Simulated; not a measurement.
Steps of a relaxation of C3H2F2O (`O=C1CC1(F)F`) with RKS PBE-D4/def2-SVP.

```sh
$ dft run in.yaml --threads 4 --pin off --events-out ev --progress --plain --max-ram 10444MiB
```

```yaml
crystal:
  periodic: [false, false, false]
  atoms:
    - {symbol: O, position_ang: [-0.814000, -0.793900, 1.791700]}
    - {symbol: C, position_ang: [-0.378800, -0.327900, 0.761900]}
    - {symbol: C, position_ang: [0.606600, -0.542800, -0.207900]}
    - {symbol: C, position_ang: [-0.327600, 0.663500, -0.239900]}
    - {symbol: F, position_ang: [-1.302300, 0.662800, -1.293600]}
    - {symbol: F, position_ang: [0.093800, 1.943900, -0.083000]}
    - {symbol: H, position_ang: [0.524200, -1.358100, -0.880100]}
    - {symbol: H, position_ang: [1.690300, -0.304600, 0.095200]}
basis:
  gaussian: {orbitals: def2-SVP}
hamiltonian: {xc: pbe, dispersion: d4}
relax: {f_tol: 0.03, max_steps: 200}
```

Positions (Å) and forces (eV/Å) along the path, 6 of 6 steps:

```xyz
8
step=1 energy=-10602.6159 eV
O    -0.814   -0.794    1.792   -0.434    0.297    0.025
C    -0.379   -0.328    0.762   -1.836   -1.734    4.510
C     0.607   -0.543   -0.208    3.708    1.451   -0.732
C    -0.328    0.663   -0.240   -1.516    2.356   -3.997
F    -1.302    0.663   -1.294    1.234   -0.183    1.630
F     0.094    1.944   -0.083    0.122   -0.763    0.180
H     0.524   -1.358   -0.880   -0.190   -1.107   -1.347
H     1.690   -0.305    0.095   -1.089   -0.318   -0.268
8
step=2 energy=-10602.9902 eV
O    -0.855   -0.777    1.825   -0.094    0.319   -0.306
C    -0.394   -0.332    0.797   -0.889   -1.038    2.382
C     0.630   -0.534   -0.209    1.481    0.385   -0.668
C    -0.327    0.662   -0.258   -1.072    0.978   -2.058
F    -1.306    0.641   -1.259    0.920   -0.089    0.968
F     0.111    1.927   -0.100    0.103   -0.263    0.113
H     0.550   -1.335   -0.951   -0.093   -0.210   -0.330
H     1.683   -0.310    0.101   -0.354   -0.083   -0.102
8
step=3 energy=-10603.1092 eV
O    -0.892   -0.763    1.858    0.000    0.087   -0.103
C    -0.410   -0.344    0.837   -0.071   -0.207    0.368
C     0.640   -0.527   -0.214    0.133    0.033   -0.198
C    -0.335    0.655   -0.269    0.067   -0.027   -0.075
F    -1.268    0.610   -1.239   -0.230    0.061   -0.198
F     0.127    1.910   -0.109    0.043    0.078    0.084
H     0.551   -1.300   -1.001   -0.045   -0.036    0.069
H     1.679   -0.298    0.081    0.103    0.011    0.053
8
step=4 energy=-10603.1151 eV
O    -0.892   -0.762    1.857   -0.025    0.023   -0.021
C    -0.409   -0.347    0.836    0.067    0.003    0.012
C     0.647   -0.525   -0.220    0.033    0.061   -0.011
C    -0.336    0.656   -0.275   -0.112   -0.076   -0.003
F    -1.280    0.622   -1.245    0.038    0.038   -0.008
F     0.123    1.913   -0.100    0.020   -0.052    0.020
H     0.553   -1.315   -0.990   -0.030   -0.009    0.023
H     1.687   -0.299    0.081    0.008    0.012   -0.012
8
step=5 energy=-10603.1183 eV
O    -0.897   -0.766    1.854    0.028    0.008   -0.028
C    -0.403   -0.349    0.839   -0.058    0.004    0.013
C     0.655   -0.518   -0.217   -0.038    0.009    0.038
C    -0.346    0.646   -0.280    0.034    0.028   -0.040
F    -1.268    0.636   -1.267   -0.010   -0.017    0.021
F     0.122    1.898   -0.079   -0.006   -0.001    0.028
H     0.530   -1.330   -0.960    0.043   -0.009    0.008
H     1.700   -0.275    0.054    0.008   -0.023   -0.039
8
step=6 energy=-10603.1189 eV
O    -0.900   -0.763    1.852   -0.001   -0.013    0.007
C    -0.405   -0.348    0.837    0.007    0.026    0.001
C     0.654   -0.519   -0.217   -0.005    0.008    0.012
C    -0.345    0.647   -0.281   -0.020   -0.012    0.005
F    -1.270    0.638   -1.264   -0.007    0.002   -0.015
F     0.121    1.898   -0.073    0.010   -0.001    0.000
H     0.536   -1.335   -0.955    0.010    0.003   -0.007
H     1.701   -0.275    0.046    0.005   -0.013   -0.003
```

It took 6 s on 4 threads of an Intel Xeon 6975P-C on a shared host, with 0.19 GiB of host memory at the peak.
